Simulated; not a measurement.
The first iterations of a band of AlH5N2 + H (9 atoms, charge 0, multiplicity 2).

Theory: UKS B3LYP-D4/6-31G*.

```
movable images  : 5
climbing image  : yes
spring          : 5.0 eV/Å²
optimiser       : quadratic models (default)
start path      : through a guess of the saddle point
force threshold : 0.05 eV/Å
iteration limit : 60
end points      : relaxed
```

Image 0:

```xyz
9
Properties=species:S:1:pos:R:3
Al 0.006 0.019 -0.148
H 0.007 0.086 1.435
N 1.549 0.111 -1.036
H 1.666 0.081 -2.040
H 2.449 0.204 -0.582
N -1.538 -0.148 -1.022
H -2.437 -0.201 -0.561
H -1.657 -0.203 -2.026
H -0.045 0.050 3.740
```

Image 6:

```xyz
9
Properties=species:S:1:pos:R:3
Al 0.271 -0.987 -1.013
H -0.861 0.088 2.143
N 1.693 -0.044 -1.556
H 2.577 -0.457 -1.827
H 1.741 0.967 -1.620
N -1.200 -0.098 -0.498
H -2.063 -0.546 -0.217
H -1.323 0.908 -0.535
H -0.835 0.168 2.883
```

| iteration | highest image above the first end (eV) | largest band force component (eV/Å) |
| --- | --- | --- |
| 1 | 2.380 | 12.956 |
| 2 | 0.372 | 1.982 |
| 3 | 0.113 | 2.859 |
| 4 | 0.061 | 1.631 |
| 5 | 0.047 | 4.530 |
| 6 | 0.027 | 0.790 |
| 7 | 0.000 | 0.762 |

Question: Does the band converge within its limit, and where does its top end?

Answer: It converged. It ended after 22 iterations with the highest image 0.015 eV above the first end. The profile has 2 maxima (images 1, 3) with wells between them (image 2): this band takes more than one step, which may be the mechanism or a detour left from its start path. A vibrational analysis at the climbing image gives one clearly imaginary mode, 372i cm⁻¹: a first-order saddle point.

Run time: 5.3 min on 1 thread of Arm Neoverse V2 (shared host), peak memory 0.15 GiB.
